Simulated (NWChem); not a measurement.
# One shape, several levels: doublet [C3H4F2]+

Aim: a comparison of 6 runs (UHF/STO-3G, UHF/3-21G, UPBE0/6-31G*, UB3LYP/6-31G*, UM06-2X/6-31G*, USVWN5/6-31G*) of doublet [C3H4F2]+. 

The calculation is run with NWChem 7.3.0.

### 1 The molecule

[C3H4F2]+: 9 atoms, total charge +1, spin state doublet. As SMILES of the parent species, `C/C(F)=C\F`. Geometry: relaxed at PBE0-D4/def2-TZVP. That shape belongs to the parent species and isn't relaxed for this state.

Bond lengths: C1–C2 1.476 Å, C2–F3 1.346 Å, C2–C4 1.323 Å, C4–F5 1.339 Å, C1–H6 1.089 Å, C1–H7 1.093 Å, C1–H8 1.093 Å, C4–H9 1.082 Å. Some angles: C1–C2–F3 114.4°, C1–C2–C4 128.4°, F3–C2–C4 117.1°, C2–C4–F5 120.9°, C2–C1–H6 110.3°, C2–C1–H7 110.4°, C2–C1–H8 110.3°, C2–C4–H9 124.5°, F5–C4–H9 114.6°, H6–C1–H7 109.0°.

### 2 A single-point energy at UHF/STO-3G (run 1)

Input file m1.nw:

```
start m1
title "C3H4F2"
memory 2200 mb
charge 1

geometry units angstroms noautosym nocenter noautoz
   C    -0.083600   -0.905600   -0.707100
   C     0.463600    0.193800    0.110900
   F     1.803900    0.306600    0.067200
   C    -0.190800    1.061800    0.864700
   F    -1.525900    1.018200    0.962800
   H    -1.168900   -0.934100   -0.623300
   H     0.324300   -1.864700   -0.376800
   H     0.189000   -0.770100   -1.757300
   H     0.276900    1.847900    1.441900
end

basis spherical bse
   * library STO-3G
end

scf
   doublet
   uhf
   thresh 1e-08
   maxiter 80
   print medium
end

task scf energy
```

On the command line:

```console
nwchem m1.nw > m1.out
```

Output:

```text
[...]
  functions       =    29
[...]
  wavefunction    = UHF
[...]
         Total SCF energy =   -310.322739619959
      One electron energy =   -762.280029720377
      Two electron energy =    278.982098728230
 Nuclear repulsion energy =    172.975191372188
                       Sz =      0.5000
                 Sz(Sz+1) =      0.7500
                      S^2 =      0.7546
[...]
```

It took 2.5 s on 1 thread of Intel Xeon 6975P-C (Granite Rapids), shared host; peak memory 0.097 GiB.

### 3 The energy at UHF/3-21G (run 2)

Input file c3h4f2.nw:

```
start c3h4f2
title "C3H4F2"
memory 2200 mb
charge 1

geometry noautosym nocenter noautoz
  C     -0.083600    -0.905600    -0.707100
  C      0.463600     0.193800     0.110900
  F      1.803900     0.306600     0.067200
  C     -0.190800     1.061800     0.864700
  F     -1.525900     1.018200     0.962800
  H     -1.168900    -0.934100    -0.623300
  H      0.324300    -1.864700    -0.376800
  H      0.189000    -0.770100    -1.757300
  H      0.276900     1.847900     1.441900
end

basis spherical bse
  C library 3-21G
  F library 3-21G
  H library 3-21G
end

scf
  doublet
  uhf
  thresh 1e-08
  maxiter 80
end

task scf energy
```

On the command line:

```console
nwchem c3h4f2.nw > c3h4f2.out
```

Output:

```text
[...]
  functions       =    53
[...]
  wavefunction    = UHF
[...]
         Total SCF energy =   -312.730886697077
      One electron energy =   -764.005868829043
      Two electron energy =    278.299790759778
 Nuclear repulsion energy =    172.975191372188
                       Sz =      0.5000
                 Sz(Sz+1) =      0.7500
                      S^2 =      0.7545
[...]
```

Run time: 2.6 s. Hardware: 1 thread of Intel Xeon 6975P-C (Granite Rapids), shared host; peak memory 0.097 GiB.

Runs 3 to 5 aren't shown in full; the table further down has their settings and results.

### 4 The energy at USVWN5/6-31G(d) (spherical functions) (run 6)

Input file sp.xyz:

```xyz
9

C     -0.083600    -0.905600    -0.707100
C      0.463600     0.193800     0.110900
F      1.803900     0.306600     0.067200
C     -0.190800     1.061800     0.864700
F     -1.525900     1.018200     0.962800
H     -1.168900    -0.934100    -0.623300
H      0.324300    -1.864700    -0.376800
H      0.189000    -0.770100    -1.757300
H      0.276900     1.847900     1.441900
```

Input file run.py:

```python
from ase.io import read
from ase.calculators.nwchem import NWChem

system = read('sp.xyz')

calc = NWChem(
    label='sp',
    theory='dft',
    memory='2200 mb',
    basis='6-31G*',
    basispar='spherical bse',
    charge=1,
    dft={'xc': 'slater vwn_5', 'mult': '2', 'grid': 'xfine', 'convergence': 'energy 1e-08', 'iterations': '100', 'mulliken': None},
    task='energy',
)
system.calc = calc

print("Total energy (eV):", round(system.get_potential_energy(), 6))
```

On the command line:

```console
export ASE_NWCHEM_COMMAND="nwchem PREFIX.nwi > PREFIX.nwo"
python run.py
```

Output:

```text
Total energy (eV): -8535.241855
```

The calculator wrote sp.nwi:

```
title "sp"

permanent_dir sp

scratch_dir sp

start sp

geometry units angstrom nocenter noautosym noautoz
  C  -8.3599999999999994e-02 -9.0559999999999996e-01 -7.0709999999999995e-01
  C  4.6360000000000001e-01 1.9380000000000000e-01 1.1090000000000000e-01
  F  1.8039000000000001e+00 3.0659999999999998e-01 6.7199999999999996e-02
  C  -1.9080000000000000e-01 1.0618000000000001e+00 8.6470000000000002e-01
  F  -1.5259000000000000e+00 1.0182000000000000e+00 9.6279999999999999e-01
  H  -1.1689000000000001e+00 -9.3410000000000004e-01 -6.2329999999999997e-01
  H  3.2429999999999998e-01 -1.8647000000000000e+00 -3.7680000000000002e-01
  H  1.8900000000000000e-01 -7.7010000000000001e-01 -1.7573000000000001e+00
  H  2.7689999999999998e-01 1.8479000000000001e+00 1.4419000000000000e+00
end

charge 1

memory 2200 mb

basis spherical bse noprint
   * library 6-31G*
end

dft
  xc slater vwn_5
  mult 2
  grid xfine
  convergence energy 1e-08
  iterations 100
  mulliken
end

task dft energy
```

sp.nwo:

```text
Northwest Computational Chemistry Package (NWChem) 7.3.0
             --------------------------------------------------------

           Job information
           ---------------

    nwchem branch   = 7.3.0
    use scalapack   = T
    input           = sp.nwi
    prefix          = sp.
    data base       = sp/sp.db
    status          = startup
    nproc           =        1

           Memory information
           ------------------

    heap     =     72089596 doubles =      550.0 Mbytes
    stack    =     72089601 doubles =      550.0 Mbytes
    global   =    144179200 doubles =     1100.0 Mbytes (distinct from heap & stack)
    total    =    288358397 doubles =     2200.0 Mbytes
    verify   = yes
    hardfail = no

           Directory information
           ---------------------

  0 permanent = sp
  0 scratch   = sp

                                NWChem Input Module
                                -------------------

                                        sp
                                        --

[... 25 lines left out ...]
            Nuclear Dipole moment (a.u.)
[... 67 lines left out ...]
  convergence criterion.
[... 16 lines left out ...]
          Convergence on density requested:  1.00D-05
[... 19 lines left out ...]
          Spatial weights used:  Erf1
[... 3 lines left out ...]
          Convergence aids based upon iterative change in
[... 29 lines left out ...]
 Total energy =    -310.741491
[... 1 line left out ...]
 2-e energy   =     272.518138
[... 64 lines left out ...]
         Total DFT energy =     -313.664355331121
[... 1 line left out ...]
           Coulomb energy =      316.429909696743
[... 1 line left out ...]
 Nuclear repulsion energy =      172.975191372188
[... 555 lines left out ...]
                     DFT Final Beta Molecular Orbital Analysis
[... 626 lines left out ...]
   alpha     71     72     73     74     75     76     77     78
    beta     71     72     73     74     75     76     77     78
 overlap   0.998  0.998  0.998  0.998  1.000  1.000  1.000  1.000

     --------------------------
     Expectation value of S2:
     --------------------------
      <S2> =      0.7507 (Exact =     0.7500)

 center of mass
 --------------
 x =   0.17365394 y =   0.66926975 z =   0.51984008

 moments of inertia (a.u.)
 ------------------
         273.520223842210          75.469644163216          98.402067735715
          75.469644163216         509.765593938539        -127.551102658933
          98.402067735715        -127.551102658933         550.062757906118

     Multipole analysis of the density
     ---------------------------------

     L   x y z        total         alpha         beta         nuclear
     -   - - -        -----         -----         ----         -------
     0   0 0 0      1.000000    -20.000000    -19.000000     40.000000

     1   1 0 0      0.102703     -3.069905     -2.985064      6.157672
[... 8 lines of this table left out ...]
     2   0 0 2    -15.112198    -47.655289    -44.738772     77.281863

 Task  times  cpu:       16.2s     wall:       16.2s
 Total times  cpu:       16.2s     wall:       16.2s
```

Run time: 17 s. Hardware: 1 thread of Intel Xeon 6975P-C (Granite Rapids), shared host; peak memory 0.14 GiB.

### 5 All runs side by side

| run | level | iteration cap | module | energy (Eh) | HOMO energy (eV) | LUMO energy (eV) | ⟨S²⟩ | wall time |
| --- | --- | --- | --- | --- | --- | --- | --- | --- |
| 1 | UHF/STO-3G | 80 | scf | -310.322740 | -17.56 | -6.07 | 0.755 | 2.5 s |
| 2 | UHF/3-21G | 80 | scf | -312.730887 | -19.07 | -7.96 | 0.754 | 2.6 s |
| 3 | UPBE0/6-31G* (spherical functions) | 100 | dft | -315.691347 | – | – | 0.752 | 44 s |
| 4 | UB3LYP/6-31G* (spherical functions) | 100 | dft | -316.021158 | -15.07 | -12.11 | 0.752 | 44 s |
| 5 | UM06-2X/6-31G* (spherical functions) | 100 | dft | -315.886840 | -16.68 | -10.85 | 0.753 | 58 s |
| 6 | USVWN5/6-31G* (spherical functions) | 100 | dft | -313.664355 | -13.82 | -13.04 | 0.751 | 17 s |

### 6 Outcome

| quantity | value |
| --- | --- |
| run 6: total energy | -313.66436 Eh |
| run 6: HOMO energy (highest over α and β) | -13.82 eV |
| run 6: LUMO energy (lowest over α and β) | -13.04 eV |
| run 6: ⟨S²⟩ | 0.751 |

Totals of different functionals can't be ranked against each other. In run 1 the basis is minimal, so the values are rough. All runs together took 2.8 min, the longest 58 s.
